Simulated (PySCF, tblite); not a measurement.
# n-allylmethylamine (C₄H₉N): dynamics, then NMR shifts and electronic excitations on frames

How do NMR shifts and electronic excitations of n-allylmethylamine (C₄H₉N) (`C=CCNC`) change as the atoms move?

Computed with tblite 0.8.0 and PySCF 2.14.0, with density-fitted response routines of our own, on a single molecule in the gas phase. Atoms are numbered from 0 throughout.

### 1 Starting geometry

14 atoms, charge 0, multiplicity 1; geometry from: GFN2-xTB.

Bonds of the start (Å): C0–C1 1.32, C1–C2 1.50, C2–N3 1.46, N3–C4 1.45, C0–H5 1.08, C0–H6 1.08, C1–H7 1.08, C2–H8 1.09, C2–H9 1.10, N3–H10 1.02, C4–H11 1.09, C4–H12 1.10, C4–H13 1.09.

### 2 Dynamics with GFN2-xTB

Job settings and geometry (Å):

```
{"job": {"kind": "md", "xc": "GFN2-xTB", "basis": "xTB", "temperature": 600, "steps": 2000, "every": 50, "frames": 5}, "charge": 0, "multiplicity": 1}
C      2.306221     0.262765    -0.048029
C      1.052775     0.569800     0.228136
C      0.174652    -0.231225     1.148272
N     -0.946323    -0.892703     0.494794
C     -1.982217    -0.003783     0.010783
H      2.903261     0.845900    -0.729202
H      2.793559    -0.584326     0.407904
H      0.585327     1.425805    -0.241235
H      0.769010    -1.009257     1.636114
H     -0.242095     0.422568     1.921940
H     -0.599168    -1.469075    -0.266679
H     -2.807588    -0.608424    -0.363628
H     -1.664237     0.678625    -0.790102
H     -2.343856     0.592855     0.848790
```

Level: GFN2-xTB Langevin dynamics, gas phase.

The run is started by

```
OMP_NUM_THREADS=1 python probes_run.py task.json out
```

One launch serves the whole session: the jobs run in the order shown.

Output:

```text
t/fs     T/K      E/eV
    0.0   464.8   -436.05222
   25.0   359.0   -435.52035
   50.0   450.6   -435.52106
   75.0   361.8   -435.52421
  100.0   340.9   -435.42225
  125.0   348.6   -435.36532
  150.0   425.3   -435.47637
  175.0   340.7   -435.36994
  200.0   492.4   -435.08148
  225.0   510.8   -434.92732
  250.0   577.3   -435.27752
  275.0   473.7   -435.37808
  300.0   492.2   -435.33464
  325.0   456.0   -435.16809
  350.0   460.5   -435.29018
  375.0   470.0   -435.18613
  400.0   800.7   -435.44283
  425.0   509.3   -434.59048
  450.0   855.4   -435.25948
  475.0   742.0   -434.93138
  500.0   503.5   -434.64564
  525.0   728.7   -434.97224
  550.0   589.0   -434.81192
  575.0   649.4   -434.83872
  600.0   826.0   -435.25379
  625.0   434.2   -435.02377
  650.0   549.2   -435.00845
  675.0   675.4   -435.20855
  700.0   645.2   -434.89080
  725.0   633.1   -434.69485
  750.0   739.6   -434.76198
  775.0   428.4   -434.63209
  800.0   460.1   -434.80519
  825.0   500.6   -434.77190
  850.0   528.8   -434.98055
  875.0   470.3   -435.02899
  900.0   613.7   -435.18204
  925.0   514.4   -435.30667
  950.0   608.4   -435.21029
  975.0   495.4   -435.06546
 1000.0   546.8   -435.00557
```

Distance from the start (root mean square after alignment): 0 fs 0.00 Å, 200 fs 0.46 Å, 400 fs 0.45 Å, 600 fs 0.42 Å, 800 fs 1.29 Å, 1000 fs 1.30 Å.

Positions (Å) and forces (eV/Å) at 1000 fs:

```xyz
14

C     1.784   -1.645   -0.077   -0.037    0.067   -0.431
C     1.894   -0.475    0.542    0.624   -0.925    1.074
C     1.118   -0.123    1.797   -1.161    2.088    0.430
N    -0.100   -0.899    2.055    0.050    3.174   -1.503
C    -1.000   -0.503    0.971   -0.357    0.292   -0.955
H     2.196   -1.937   -1.021    0.819    0.743   -0.387
H     1.168   -2.486    0.157   -0.626    0.093    1.040
H     2.595    0.296    0.221   -0.282   -0.283   -0.087
H     1.492    0.171    2.814    1.041   -1.071   -0.963
H     0.740    0.927    1.514    0.081   -0.932    0.172
H     0.078   -1.850    2.217    0.074   -1.353   -0.345
H    -0.592   -0.487   -0.132   -0.144    0.093    1.900
H    -1.484    0.514    1.166    0.966   -1.163   -0.034
H    -1.800   -1.192    0.914   -1.048   -0.824    0.089
```

### 3 Nuclear shieldings: 250 fs, PBE0/pcSseg-1

Job settings and geometry (Å):

```
{"job": {"kind": "nmr", "xc": "PBE0", "basis": "pcSseg-1", "pop": false}, "charge": 0, "multiplicity": 1}
C      2.068200    -0.327600    -0.290300
C      1.136500     0.239300     0.394600
C     -0.051900    -0.488700     1.130900
N     -0.832600    -1.480000     0.449000
C     -2.119100    -0.956000    -0.048500
H      2.931000     0.278400    -0.670100
H      2.301500    -1.362300    -0.353000
H      1.099400     1.321600     0.409200
H      0.516000    -0.900700     2.023200
H     -0.636500     0.263400     1.533700
H     -0.386100    -1.865200    -0.396700
H     -2.771700    -1.861300    -0.205500
H     -1.941900    -0.445300    -1.109100
H     -2.551400    -0.140100     0.544600
```

Level: GIAO PBE0/pcSseg-1 NMR shielding, non-relativistic, gas phase.

Output:

```text
coarse grid: 10992 points
cycle   1  E = -212.1680020703  dE =  3.450e-01  |g| = 3.684e-01  |ddm| = 3.115e+00
cycle   2  E = -212.1678412235  dE =  1.608e-04  |g| = 3.827e-01  |ddm| = 6.974e-01
cycle   3  E = -212.2038144038  dE = -3.597e-02  |g| = 4.824e-02  |ddm| = 3.651e-01
cycle   4  E = -212.2041716494  dE = -3.572e-04  |g| = 2.333e-02  |ddm| = 5.186e-02
cycle   5  E = -212.2042887992  dE = -1.171e-04  |g| = 5.383e-03  |ddm| = 2.153e-02
cycle   6  E = -212.2042946667  dE = -5.868e-06  |g| = 2.059e-03  |ddm| = 5.425e-03
final grid: 104176 points
cycle   7  E = -212.2331196289  dE = -2.123e-05  |g| = 7.706e-03  |ddm| = 2.033e-02
cycle   8  E = -212.2331102133  dE =  9.416e-06  |g| = 9.872e-03  |ddm| = 1.506e-02
cycle   9  E = -212.2331347580  dE = -2.454e-05  |g| = 1.265e-03  |ddm| = 8.663e-03
cycle  10  E = -212.2331351575  dE = -3.995e-07  |g| = 1.817e-04  |ddm| = 1.024e-03
cycle  11  E = -212.2331351642  dE = -6.767e-09  |g| = 7.932e-05  |ddm| = 1.883e-04
cycle  12  E = -212.2331351656  dE = -1.324e-09  |g| = 1.870e-05  |ddm| = 7.627e-05
cycle  13  E = -212.2331351656  dE = -7.429e-11  |g| = 2.851e-06  |ddm| = 1.631e-05
converged SCF energy = -212.2331351656

GIAO shielding tensors (ppm)
atom      isotropic    diamagn.    paramagn.     s11        s22        s33       span
  0 C       69.110     252.420    -183.311    -40.163     78.309    169.183    209.346
  1 C       38.272     259.517    -221.246    -85.511     44.685    155.641    241.152
  2 C      132.914     243.791    -110.877    114.568    119.201    164.971     50.403
  3 N      221.321     319.475     -98.154    178.883    215.947    269.135     90.252
  4 C      135.075     247.685    -112.610    106.558    120.451    178.217     71.659
  5 H       25.805      28.554      -2.748     23.895     24.254     29.266      5.371
  6 H       26.670      31.817      -5.147     24.014     25.779     30.218      6.204
  7 H       24.958      33.002      -8.044     22.648     24.175     28.052      5.404
  8 H       27.362      27.917      -0.555     22.472     26.723     32.890     10.419
  9 H       30.383      32.991      -2.609     26.903     29.821     34.424      7.521
 10 H       30.711      34.109      -3.398     22.347     31.401     38.385     16.038
 11 H       27.395      26.943       0.453     22.745     25.458     33.982     11.236
 12 H       26.753      29.196      -2.443     21.965     25.597     32.697     10.732
 13 H       29.063      29.337      -0.275     26.573     27.086     33.529      6.956
```

Run time: 8.9 s. Hardware: 1 thread of Arm Neoverse V1, shared host; peak memory 0.59 GiB.

Shifts follow as δ = σ(reference) − σ, with reference shieldings (ppm) from runs at the same level and on the same kind of geometry: 1H TMS 31.72, 13C TMS 186.9, 15N NH3 267.7. The references are single molecules in the gas phase, so shifts against H2O, NH3, PH3, H3PO4 or CFCl3 are not on the usual liquid scales and can be off by tens of ppm. Each atom is listed at this fixed geometry, with no averaging over motion; a spectrum would average atoms that exchange fast.

```tsv
atoms	environment	σ (ppm)	δ (ppm)
C1	alkene CH	38.3	148.7
C0	terminal =CH2 carbon	69.1	117.8
C2	allylic sp3 CH2 bonded to N	132.9	54.0
C4	methyl carbon bonded to N	135.1	51.8
H7	hydrogen on an alkene CH	24.96	6.76
H5	hydrogen on a terminal =CH2 carbon	25.81	5.91
H6	hydrogen on a terminal =CH2 carbon	26.67	5.05
H12	hydrogen on a methyl carbon bonded to N	26.75	4.96
H8	hydrogen on an allylic sp3 CH2 bonded to N	27.36	4.36
H11	hydrogen on a methyl carbon bonded to N	27.40	4.32
H13	hydrogen on a methyl carbon bonded to N	29.06	2.65
H9	hydrogen on an allylic sp3 CH2 bonded to N	30.38	1.33
H10	hydrogen on an amine nitrogen	30.71	1.01
N3	amine nitrogen	221.3	46.4
```

### 4 Excited states and response: 250 fs, PBE0/def2-SVPD

The job, as its differences from that of step 3:

```diff
@@ -1,2 +1,2 @@
-{"job": {"kind": "nmr", "xc": "PBE0", "basis": "pcSseg-1", "pop": false}, "charge": 0, "multiplicity": 1}
+{"job": {"kind": "uv", "xc": "PBE0", "basis": "def2-SVPD", "nstates": 5, "ntriplets": 0}, "charge": 0, "multiplicity": 1}
 C      2.068200    -0.327600    -0.290300
```

With the program's defaults for keys left out, this is: TDDFT PBE0/def2-SVPD, vertical, gas phase, core orbitals frozen in the response.

Output:

```text
coarse grid: 10992 points
cycle   1  E = -212.0583366029  dE =  2.970e-01  |g| = 3.477e-01  |ddm| = 5.113e+00
cycle   2  E = -212.0562096649  dE =  2.127e-03  |g| = 3.733e-01  |ddm| = 1.950e+00
cycle   3  E = -212.0917767631  dE = -3.557e-02  |g| = 4.954e-02  |ddm| = 9.142e-01
cycle   4  E = -212.0921906225  dE = -4.139e-04  |g| = 2.329e-02  |ddm| = 1.139e-01
cycle   5  E = -212.0923121373  dE = -1.215e-04  |g| = 5.043e-03  |ddm| = 4.657e-02
cycle   6  E = -212.0923177064  dE = -5.569e-06  |g| = 1.691e-03  |ddm| = 1.351e-02
final grid: 104176 points
cycle   7  E = -212.1205302015  dE = -2.384e-05  |g| = 7.293e-03  |ddm| = 9.773e-02
cycle   8  E = -212.1205217444  dE =  8.457e-06  |g| = 9.288e-03  |ddm| = 2.947e-02
cycle   9  E = -212.1205443009  dE = -2.256e-05  |g| = 1.179e-03  |ddm| = 1.599e-02
cycle  10  E = -212.1205446557  dE = -3.548e-07  |g| = 1.753e-04  |ddm| = 1.691e-03
cycle  11  E = -212.1205446624  dE = -6.741e-09  |g| = 7.398e-05  |ddm| = 4.198e-04
cycle  12  E = -212.1205446636  dE = -1.166e-09  |g| = 2.325e-05  |ddm| = 1.648e-04
cycle  13  E = -212.1205446637  dE = -1.219e-10  |g| = 2.519e-06  |ddm| = 6.970e-05
converged SCF energy = -212.1205446637

Static polarisability (au): isotropic 60.472, principal 52.991 56.543 71.882

Singlet excitations
state   eV       nm        f      main configurations
  1   5.2195    237.5   0.00326   H->L 0.99
  2   5.8189    213.1   0.00564   H->L+1 0.94
  3   6.4989    190.8   0.00618   H->L+2 0.76, H->L+3 0.17
  4   6.7107    184.8   0.00675   H->L+3 0.76, H->L+2 0.18
  5   7.2316    171.4   0.02841   H->L+4 0.60, H-1->L+1 0.18, H-1->L 0.16
```

Wall time 14 s (1 thread of Arm Neoverse V1, shared host); peak memory 0.73 GiB.

Frontier orbitals and where they lie:

```tsv
orbital	eV	atoms
HOMO−3	-10.24	C2 20 %, C4 19 %, N3 14 %
HOMO−2	-9.54	C0 22 %, C1 17 %, C2 16 %
HOMO−1	-7.74	C0 39 %, C1 35 %, C2 7 %
HOMO	-6.28	N3 55 %, C4 10 %, C2 9 %
LUMO	0.20	C1 33 %, C0 31 %, C2 8 %
LUMO+1	0.79	C4 20 %, C0 14 %, C1 13 %
LUMO+2	1.38	C0 18 %, H6 14 %, H10 11 %
```

With each of the 5 states as a Gaussian band of 0.4 eV half-width at 1/e, the curve within the window shown has maxima at 212 nm (ε 260), 173 nm (ε 1,200) L/(mol cm). Beyond the last state computed it falls off for lack of states. The curve at chosen wavelengths:

(nm, ε (L/mol/cm)): (165, 660), (169, 1073), (173, 1215), (177, 1066), (181, 840), (186, 649), (190, 541), (194, 431), (198, 332), (202, 272), (206, 254), (210, 257), (214, 257), (219, 240), (223, 217), (227, 196), (231, 180), (235, 167), (239, 152), (243, 132), (247, 109), (252, 79), (256, 57), (260, 39), (264, 25), (268, 15)

Further results of this job:

```tsv
property	computed
dipole moment (D)	0.90
polarisability (Å³)	8.96
HOMO–LUMO gap (eV)	6.48
−ε(HOMO) (eV)	6.28
```

### 5 Nuclear shieldings: 425 fs, PBE0/pcSseg-1

Job settings and geometry (Å):

```
{"job": {"kind": "nmr", "xc": "PBE0", "basis": "pcSseg-1", "pop": false}, "charge": 0, "multiplicity": 1}
C      2.184900    -0.705000    -0.688800
C      0.922900    -0.367400    -0.485300
C      0.293400    -0.280000     0.825200
N     -0.521100    -1.488200     1.366900
C     -1.717300    -1.923900     0.532000
H      2.632900    -0.763700    -1.689300
H      2.808100    -0.859100     0.161200
H      0.109000    -0.075200    -1.190100
H      0.895500    -0.308600     1.751000
H     -0.214900     0.564200     0.769400
H      0.192100    -2.213500     1.457400
H     -2.402400    -2.289200     1.229500
H     -1.791600    -2.412900    -0.457400
H     -2.260600    -0.910500     0.339100
```

With the program's defaults for keys left out, this is: GIAO PBE0/pcSseg-1 NMR shielding, non-relativistic, gas phase.

Output:

```text
coarse grid: 10992 points
cycle   1  E = -212.1487275950  dE =  3.461e-01  |g| = 3.473e-01  |ddm| = 3.111e+00
cycle   2  E = -212.1542772159  dE = -5.550e-03  |g| = 3.262e-01  |ddm| = 6.274e-01
cycle   3  E = -212.1815734201  dE = -2.730e-02  |g| = 3.799e-02  |ddm| = 3.041e-01
cycle   4  E = -212.1817903789  dE = -2.170e-04  |g| = 1.986e-02  |ddm| = 4.085e-02
cycle   5  E = -212.1818691431  dE = -7.876e-05  |g| = 6.339e-03  |ddm| = 1.980e-02
cycle   6  E = -212.1818780992  dE = -8.956e-06  |g| = 8.308e-04  |ddm| = 5.491e-03
final grid: 104176 points
cycle   7  E = -212.2097309677  dE = -2.934e-05  |g| = 7.092e-03  |ddm| = 2.544e-02
cycle   8  E = -212.2097300281  dE =  9.396e-07  |g| = 7.395e-03  |ddm| = 1.170e-02
cycle   9  E = -212.2097439752  dE = -1.395e-05  |g| = 3.675e-04  |ddm| = 6.115e-03
cycle  10  E = -212.2097439953  dE = -2.016e-08  |g| = 2.302e-04  |ddm| = 4.510e-04
cycle  11  E = -212.2097440084  dE = -1.304e-08  |g| = 4.520e-05  |ddm| = 1.994e-04
cycle  12  E = -212.2097440088  dE = -4.387e-10  |g| = 1.886e-05  |ddm| = 4.879e-05
converged SCF energy = -212.2097440088

GIAO shielding tensors (ppm)
atom      isotropic    diamagn.    paramagn.     s11        s22        s33       span
  0 C       65.099     254.369    -189.270    -44.488     81.026    158.759    203.247
  1 C       37.624     259.406    -221.782    -84.271     35.875    161.267    245.538
  2 C      128.564     245.836    -117.271     98.117    132.439    155.137     57.020
  3 N      182.035     317.758    -135.723    147.031    167.352    231.722     84.691
  4 C      148.919     243.889     -94.970    121.314    135.130    190.311     68.997
  5 H       26.028      29.173      -3.144     23.251     25.104     29.730      6.479
  6 H       26.280      31.493      -5.213     22.680     25.860     30.301      7.621
  7 H       24.486      32.787      -8.301     21.591     23.784     28.082      6.491
  8 H       27.692      31.853      -4.161     21.553     26.845     34.679     13.127
  9 H       31.193      35.098      -3.905     27.652     31.185     34.742      7.090
 10 H       30.660      32.514      -1.854     23.792     30.777     37.411     13.619
 11 H       29.504      28.399       1.105     24.394     27.486     36.631     12.237
 12 H       28.525      28.156       0.369     24.995     25.840     34.741      9.746
 13 H       28.267      29.495      -1.228     24.662     26.679     33.459      8.797
```

Run time: 8.4 s. Hardware: 1 thread of Arm Neoverse V1, shared host; peak memory 0.63 GiB.

This run: δ C1 149.3, C0 121.8, C2 58.4, C4 38.0, H7 7.23, H5 5.69 ppm.

### 6 TDDFT and polarisability: 425 fs, PBE0/def2-SVPD

The job, as its differences from that of step 5:

```diff
@@ -1,2 +1,2 @@
-{"job": {"kind": "nmr", "xc": "PBE0", "basis": "pcSseg-1", "pop": false}, "charge": 0, "multiplicity": 1}
+{"job": {"kind": "uv", "xc": "PBE0", "basis": "def2-SVPD", "nstates": 5, "ntriplets": 0}, "charge": 0, "multiplicity": 1}
 C      2.184900    -0.705000    -0.688800
```

With the program's defaults for keys left out, this is: TDDFT PBE0/def2-SVPD, vertical, gas phase, core orbitals frozen in the response.

Output:

```text
coarse grid: 10992 points
cycle   1  E = -212.0368632564  dE =  2.990e-01  |g| = 3.269e-01  |ddm| = 5.489e+00
cycle   2  E = -212.0411675021  dE = -4.304e-03  |g| = 3.152e-01  |ddm| = 1.772e+00
cycle   3  E = -212.0676807505  dE = -2.651e-02  |g| = 4.033e-02  |ddm| = 7.326e-01
cycle   4  E = -212.0679296723  dE = -2.489e-04  |g| = 2.296e-02  |ddm| = 9.515e-02
cycle   5  E = -212.0680431172  dE = -1.134e-04  |g| = 6.177e-03  |ddm| = 5.152e-02
cycle   6  E = -212.0680522004  dE = -9.083e-06  |g| = 8.820e-04  |ddm| = 1.916e-02
final grid: 104176 points
cycle   7  E = -212.0954057024  dE = -3.275e-05  |g| = 6.787e-03  |ddm| = 1.166e-01
cycle   8  E = -212.0954044702  dE =  1.232e-06  |g| = 7.166e-03  |ddm| = 2.299e-02
cycle   9  E = -212.0954181103  dE = -1.364e-05  |g| = 4.027e-04  |ddm| = 1.116e-02
cycle  10  E = -212.0954181360  dE = -2.576e-08  |g| = 2.446e-04  |ddm| = 1.116e-03
cycle  11  E = -212.0954181505  dE = -1.449e-08  |g| = 4.107e-05  |ddm| = 5.085e-04
cycle  12  E = -212.0954181509  dE = -3.495e-10  |g| = 1.926e-05  |ddm| = 1.071e-04
converged SCF energy = -212.0954181509

Static polarisability (au): isotropic 61.836, principal 51.865 56.232 77.410

Singlet excitations
state   eV       nm        f      main configurations
  1   5.3512    231.7   0.03469   H->L 0.95
  2   6.3762    194.4   0.00277   H->L+1 0.91
  3   6.7874    182.7   0.00841   H->L+2 0.85
  4   7.1092    174.4   0.32875   H-1->L 0.82
  5   7.2790    170.3   0.03865   H->L+3 0.65, H-1->L+1 0.16
```

Run time: 13 s. Hardware: 1 thread of Arm Neoverse V1, shared host; peak memory 0.73 GiB.

This run: HOMO -6.70 eV, LUMO -0.13 eV; lowest singlet 5.35 eV.

### 7 Shielding tensors: 625 fs, PBE0/pcSseg-1

Job settings and geometry (Å):

```
{"job": {"kind": "nmr", "xc": "PBE0", "basis": "pcSseg-1", "pop": false}, "charge": 0, "multiplicity": 1}
C      1.875700    -1.306800    -0.657900
C      1.177000    -0.280900    -0.165400
C      0.846300     0.125200     1.196400
N     -0.150600    -0.844600     1.775300
C     -1.361500    -0.957400     1.066500
H      1.642500    -1.789100    -1.610400
H      2.372600    -1.968300     0.039700
H      0.667000     0.273900    -0.917900
H      1.773700     0.042800     1.796600
H      0.502600     1.150700     1.409400
H      0.208800    -1.796200     1.851700
H     -2.331100    -1.112800     1.650300
H     -1.436100    -1.715700     0.334800
H     -1.767400     0.005400     0.461800
```

With the program's defaults for keys left out, this is: GIAO PBE0/pcSseg-1 NMR shielding, non-relativistic, gas phase.

Output:

```text
coarse grid: 10992 points
cycle   1  E = -212.1649895773  dE =  4.057e-01  |g| = 3.484e-01  |ddm| = 3.129e+00
cycle   2  E = -212.1651550311  dE = -1.655e-04  |g| = 3.625e-01  |ddm| = 6.484e-01
cycle   3  E = -212.1975123874  dE = -3.236e-02  |g| = 5.066e-02  |ddm| = 3.353e-01
cycle   4  E = -212.1979178087  dE = -4.054e-04  |g| = 2.358e-02  |ddm| = 5.499e-02
cycle   5  E = -212.1980401049  dE = -1.223e-04  |g| = 6.048e-03  |ddm| = 2.292e-02
cycle   6  E = -212.1980473058  dE = -7.201e-06  |g| = 2.766e-03  |ddm| = 6.603e-03
final grid: 104176 points
cycle   7  E = -212.2257213138  dE = -2.367e-05  |g| = 7.474e-03  |ddm| = 2.063e-02
cycle   8  E = -212.2257123469  dE =  8.967e-06  |g| = 9.678e-03  |ddm| = 1.338e-02
cycle   9  E = -212.2257349624  dE = -2.262e-05  |g| = 1.383e-03  |ddm| = 7.633e-03
cycle  10  E = -212.2257354471  dE = -4.847e-07  |g| = 2.122e-04  |ddm| = 1.214e-03
cycle  11  E = -212.2257354559  dE = -8.780e-09  |g| = 1.039e-04  |ddm| = 2.410e-04
cycle  12  E = -212.2257354583  dE = -2.428e-09  |g| = 2.028e-05  |ddm| = 9.558e-05
cycle  13  E = -212.2257354584  dE = -8.998e-11  |g| = 3.955e-06  |ddm| = 1.980e-05
converged SCF energy = -212.2257354584

GIAO shielding tensors (ppm)
atom      isotropic    diamagn.    paramagn.     s11        s22        s33       span
  0 C       65.640     256.533    -190.894    -48.441     78.663    166.697    215.139
  1 C       33.834     259.740    -225.906    -95.519     20.771    176.250    271.768
  2 C      134.809     241.645    -106.836    118.274    121.570    164.583     46.309
  3 N      204.881     317.034    -112.153    146.551    195.981    272.112    125.561
  4 C      151.436     245.468     -94.032    128.922    139.446    185.940     57.018
  5 H       25.619      30.810      -5.191     23.255     25.602     28.001      4.747
  6 H       26.772      31.440      -4.668     23.279     26.397     30.640      7.361
  7 H       25.334      35.392     -10.058     21.674     25.297     29.029      7.355
  8 H       27.864      28.251      -0.387     24.367     26.370     32.857      8.490
  9 H       28.067      29.003      -0.936     24.384     26.662     33.155      8.771
 10 H       31.371      32.052      -0.682     23.086     31.803     39.223     16.137
 11 H       28.019      26.481       1.538     23.398     25.312     35.347     11.948
 12 H       29.780      32.407      -2.627     25.010     27.932     36.397     11.386
 13 H       27.475      28.733      -1.259     23.570     25.784     33.070      9.500
```

It took 8.9 s on 1 thread of Arm Neoverse V1, shared host; peak memory 0.63 GiB.

Key values: δ C1 153.1, C0 121.3, C2 52.1, C4 35.5, H7 6.38, H5 6.10 ppm.

[end of part 1 of 2]
